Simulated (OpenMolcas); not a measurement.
# A workflow on HBS (hydrogen boron sulfide)

Aim: a single-point energy (singlet HBS, HF/ANO-S-MB), then a single-point energy (singlet HBS, CASSCF(10,9)/ANO-S-VDZ), then the energy (singlet HBS, CASPT2(10,9)/ANO-S-VDZ), then the energy (triplet HBS, CASPT2(10,9)/ANO-S-VDZ) of BHS. 

Program for the calculation: OpenMolcas 26.06.

### Step 1. The molecule

HBS: 3 atoms, total charge 0, spin state singlet. SMILES: `B=S`. The shape is that of a GFN2-xTB optimisation.

Bond lengths: B1–S2 1.592 Å, B1–H3 1.144 Å. Angles: S2–B1–H3 179.9°.

### Step 2. A single-point energy at HF/ANO-S-MB (run 1)

Input file coord.xyz:

```xyz
3

B     -0.041030    -0.016100     0.142540
S      0.395320     0.146510    -1.379660
H     -0.354300    -0.130410     1.237110
```

Input file step1.input:

```
* BHS Hartree-Fock
>>> EXPORT MOLCAS_PRINT=2
&GATEWAY
Coord
coord.xyz
Basis
ANO-S-MB
Group
NoSym
&SEWARD
&SCF
PrOrbitals
0
```

The run is started by

```console
export MOLCAS_MEM=1860
pymolcas step1.input > step1.log
```

Log:

```text
--- Start Module: gateway ---
[...]
--- Stop Module: gateway /rc=_RC_ALL_IS_WELL_ ---
--- Start Module: seward ---
[...]
      Basis functions           15
--- Stop Module: seward /rc=_RC_ALL_IS_WELL_ ---
--- Start Module: scf ---
[...]
       Convergence after   8 Iterations
[...]
::    Total SCF energy                               -422.6364013468
[...]
      Total spin, S                                     0.0000000000
[...]
      Total electronic charge=   22.000000
      Total            charge=   -0.000000
[...]
      Dipole Moment (debye):
      Origin of the operator (angstrom)=    0.2689    0.0995   -0.9387
                   X= -2.6975E-01               Y= -1.0137E-01               Z=  9.4043E-01           Total=  9.8359E-01
      Quadrupole Moment (debye*angstrom):
[...]
--- Stop Module: scf /rc=_RC_ALL_IS_WELL_ ---
[...]
```

Run time: 1.7 s. Hardware: 1 thread of Arm Neoverse V1, shared host; peak memory 0.37 GiB.

### Step 3. A single-point energy at CASSCF(10,9)/ANO-S-VDZ (RICD fitting) (run 2)

coord.xyz is that of step 2.

Input file step2.input:

```
&GATEWAY
 Coord
 coord.xyz
 Basis
 ANO-S-MB
 Group
 NoSym

&SEWARD

&RASSCF
 FileOrb
 $CurrDir/step1.ScfOrb
 Spin
 1
 Nactel
 10 0 0
 Inactive
 6
 Ras2
 9
 OrbListing
 Nothing
>>> COPY $Project.RunFile RUNFIL1
>>> COPY $Project.RasOrb INPORB

&GATEWAY
 Coord
 coord.xyz
 Basis
 ANO-S-VDZ
 Group
 NoSym
 RICD

&SEWARD
>>> COPY $Project.RunFile RUNFIL2

&EXPBAS

&RASSCF
 FileOrb
 $Project.ExpOrb
 Spin
 1
 Nactel
 10 0 0
 Inactive
 6
 Ras2
 9
 OrbListing
 Nothing
```

The run is started by

```console
export MOLCAS_MEM=1860
pymolcas step2.input > step2.log
```

Log:

```text
--- Start Module: gateway ---
[...]
--- Stop Module: gateway /rc=_RC_ALL_IS_WELL_ ---
[...]
      Basis functions           15
[...]
      Number of active orbitals                  9
[...]
      Spin quantum number                      0.0
[...]
      Active orbitals                            9
[...]
      Number of CSFs                          5292
[...]
      Number of root(s) required                 1
[...]
      Convergence after  5 iterations
[...]
      printout of CI-coefficients larger than  0.05 for root  1
      energy=    -422.716105
      conf/sym  111111111     Coeff  Weight
             1  222220000  -0.96057 0.92269
             3  222202000   0.11279 0.01272
            19  222udud00  -0.10335 0.01068
            20  222uudd00  -0.08662 0.00750
           105  2u22du0d0  -0.06045 0.00365
           179  222020200   0.11279 0.01272
[...]
      Natural orbitals and occupation numbers for root  1
      sym 1:   1.996633   1.977383   1.980150   1.942497   1.942497   0.061597   0.061597   0.028656   0.008989
      ************************************************************************************************************************
      *                                                    Final results                                                     *
[...]
::    RASSCF root number  1 Total energy:   -422.71610535
[...]
      Basis functions           24
[...]
--- Start Module: expbas ---
[...]
--- Stop Module: expbas /rc=_RC_ALL_IS_WELL_ ---
--- Start Module: rasscf ---
[...]
      Convergence after 10 iterations
[...]
      Natural orbitals and occupation numbers for root  1
      sym 1:   1.997303   1.973811   1.978344   1.946800   1.946800   0.056818   0.056818   0.029576   0.013730
      ************************************************************************************************************************
      *                                                    Final results                                                     *
[...]
::    RASSCF root number  1 Total energy:   -422.86341314
[...]
      Total electronic charge=   22.000000
      Total            charge=   -0.000000
[...]
      Dipole Moment (debye):
      Origin of the operator (angstrom)=    0.2689    0.0995   -0.9387
                   X= -3.4020E-01               Y= -1.2601E-01               Z=  1.1873E+00           Total=  1.2415E+00
      Quadrupole Moment (debye*angstrom):
[...]
--- Stop Module: rasscf /rc=_RC_ALL_IS_WELL_ ---
[...]
```

Run time: 4.8 s. Hardware: 1 thread of Arm Neoverse V1, shared host; peak memory 0.37 GiB.

Run 3 isn't shown in full; the table further down has it.

### Step 4. The triplet: a single-point energy at CASPT2(10,9)/ANO-S-VDZ (RICD fitting, ipea shift 0.25 Eh, pt2 variant SS) (run 4)

Input file step4.input:

```
&GATEWAY
Coord
3
angstrom
B       -0.041030      -0.016100       0.142540
S        0.395320       0.146510      -1.379660
H       -0.354300      -0.130410       1.237110
Basis=ANO-S-VDZ
Group=NoSym
RICD
&SEWARD
&RASSCF
FileOrb=$CurrDir/step2.RasOrb
Spin=3
Nactel=10 0 0
Inactive=6
Ras2=9
OrbListing=Nothing
&CASPT2
Imaginary=0.2
```

The run is started by

```console
export MOLCAS_MEM=1860
pymolcas step4.input > step4.log
```

Log:

```text
--- Start Module: gateway ---
[...]
--- Stop Module: gateway /rc=_RC_ALL_IS_WELL_ ---
[...]
      Basis functions           24
[...]
--- Start Module: rasscf ---
[...]
      Number of active orbitals                  9
[...]
      Spin quantum number                      1.0
[...]
      Active orbitals                            9
[...]
      Number of CSFs                          7560
[...]
      Number of root(s) required                 1
[...]
      Convergence after 11 iterations
[...]
      printout of CI-coefficients larger than  0.05 for root  1
      energy=    -422.678914
      conf/sym  111111111     Coeff  Weight
             1  2222uu000  -0.68969 0.47568
             6  222u20u00   0.68967 0.47564
            15  2u22200u0   0.06973 0.00486
           271  222u02u00  -0.06368 0.00406
           368  2220uu200   0.06369 0.00406
      Natural orbitals and occupation numbers for root  1
      sym 1:   1.997655   1.967581   1.978817   1.489208   1.489175   0.513167   0.513135   0.037334   0.013928
      ************************************************************************************************************************
      *                                                    Final results                                                     *
[...]
::    RASSCF root number  1 Total energy:   -422.67891449
[...]
      Total electronic charge=   22.000000
      Total            charge=   -0.000000
[...]
      Dipole Moment (debye):
      Origin of the operator (angstrom)=    0.2689    0.0995   -0.9387
                   X=  2.2040E-01               Y=  8.4041E-02               Z= -7.6751E-01           Total=  8.0294E-01
      Quadrupole Moment (debye*angstrom):
[...]
--- Stop Module: rasscf /rc=_RC_ALL_IS_WELL_ ---
[...]
--- Start Module: caspt2 ---
[...]
      E2 (Variational):          -0.0291977587
      Total energy:            -422.7081122522
[...]
      Reference weight:           0.98328
[...]
::    CASPT2 Root  1     Total energy:   -422.70811225
[...]
--- Stop Module: caspt2 /rc=_RC_ALL_IS_WELL_ ---
[...]
```

Wall time 4.8 s (1 thread of Arm Neoverse V1, shared host); peak memory 0.082 GiB.

### Step 5. All runs side by side

| run | level | integral approximation | active rule | partner | energy (Eh) | dipole moment (D) of the reference | wall time |
| --- | --- | --- | --- | --- | --- | --- | --- |
| 1 | HF/ANO-S-MB | none | – | base | -422.636401 | 0.98 | 1.7 s |
| 2 | CASSCF(10,9)/ANO-S-VDZ (RICD fitting) | RICD | full valence | base | -422.863413 | 1.24 | 4.8 s |
| 3 | CASPT2(10,9)/ANO-S-VDZ (RICD fitting, ipea shift 0.25 Eh, pt2 variant SS) | RICD | full valence | base | -422.886878 | 1.24 | 3.9 s |
| 4 | CASPT2(10,9)/ANO-S-VDZ (RICD fitting, ipea shift 0.25 Eh, pt2 variant SS) | RICD | full valence | triplet | -422.708112 | 0.80 | 4.8 s |

### Step 6. Outcome

| quantity | value |
| --- | --- |
| triplet: total energy | -422.70811 Eh |
| triplet: dipole moment (CASSCF density) | 0.80 D |
| vertical energy of the triplet above the singlet | 4.864 eV |

At this shape the triplet lies 4.86 eV (112 kcal/mol) above the singlet. In run 1 the basis is minimal, so the values are rough. All runs together took 15 s, the longest 4.8 s.
